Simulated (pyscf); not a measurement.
Routes from H₂B–Cl + NH₃

Candidate steps break at most two bonds and form at most two. Each was searched with GFN2-xTB (tblite) first. Single points on ωB97X-D3(BJ)/def2-SVP structures (PySCF, gas phase). Energies: ωB97M-D3(BJ)/def2-TZVP, kcal/mol, from the separated reactants, singlet surface; ΔG‡ with ideal gas, 1 atm, RRHO with modes under 100 cm⁻¹ raised to 100, one conformer, R ln 2 for chiral ones without a mode under 150 cm⁻¹.

```json
[
 {"products": "H₂B–NH₂ + HCl", "type": "four-centre exchange", "ΔE‡": "1.7", "ΔE": "-12.6", "ΔG‡ 298 K": "10.7", "ΔG‡ 900 K": "31.6", "ν‡ (cm⁻¹)": "1131i"},
 {"products": "H₂N–BH–Cl + H₂", "type": "four-centre exchange", "ΔE‡": "12.6", "ΔE": "-29.4", "ΔG‡ 298 K": "22.0", "ΔG‡ 900 K": "42.8", "ν‡ (cm⁻¹)": "1410i"}
]
```

Row 1: On the reactant side the descent ends in an adduct with a B–N contact, 28.5 kcal/mol under the separated species and 30.6 kcal/mol under the saddle at ωB97X-D3(BJ)/def2-TZVP. Row 2: On the reactant side the descent ends in an adduct with a B–N contact, 30.5 kcal/mol under the separated species and 43.3 kcal/mol under the saddle at ωB97X-D3(BJ)/def2-TZVP. Both are the adduct H₃N–BH₂Cl: the descent of row 1 stops in a higher-lying form of it, so the well is at least as deep as row 2 gives. 

Plain bond fissions and candidates not yet searched are not listed, and one of them may be faster. Each barrier is that of the saddle found; lower ones may exist.
